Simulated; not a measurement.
System: Cs2SnI6 (Fm-3m, No. 225). Method: r²SCAN0 (PAW).

Run with plane-wave cutoff 520 eV, 4×4×4 k mesh, Fermi–Dirac smearing 0.01 eV, scalar-relativistic PAW data made under PBE.

Cell (measured lattice):

```yaml
crystal:
  lattice:
    - [0.00000, 5.81380, 5.81380]
    - [5.81380, 0.00000, 5.81380]
    - [5.81380, 5.81380, 0.00000]
  atoms:
    - { symbol: I, position: [0.75464, 0.24536, 0.24536] }
    - { symbol: I, position: [0.24536, 0.75464, 0.24536] }
    - { symbol: I, position: [0.24536, 0.75464, 0.75464] }
    - { symbol: I, position: [0.75464, 0.24536, 0.75464] }
    - { symbol: I, position: [0.24536, 0.24536, 0.75464] }
    - { symbol: I, position: [0.75464, 0.75464, 0.24536] }
    - { symbol: Cs, position: [0.25000, 0.25000, 0.25000] }
    - { symbol: Cs, position: [0.75000, 0.75000, 0.75000] }
    - { symbol: Sn, position: [0.00000, 0.00000, 0.00000] }
```

Give the computed band gap.


band gap: 1.73 eV (on the SCF k mesh)

Note: cell and atoms aren't relaxed at this level (largest force component 0.05 eV/Å, pressure 0.4 GPa).

Spin–orbit coupling is not included; with these elements it can move the gap by several tenths of an eV or more.

Static lattice: no zero-point or thermal effects.
